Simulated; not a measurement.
The gradient vanishes at this geometry of fluoromethane.

```xyz
5

C     -0.0636     0.0093     0.0050
F      1.2987    -0.1905    -0.1009
H     -0.3627    -0.1418     1.0424
H     -0.2962     1.0279    -0.3067
H     -0.5762    -0.7050    -0.6398
```
Charge 0, spin multiplicity 1.

### Question
Is this stationary point a minimum or a saddle point for r2SCANh/def2-TZVP, unrestricted? Give the evidence from the Hessian.

### Answer
Minimum. Vibrational wavenumbers (cm⁻¹): 1079, 1207, 1207, 1495, 1501, 1501, 3046, 3136, 3137. No other multiplicity that converged ends lower. At this point <S²> = 0.00.
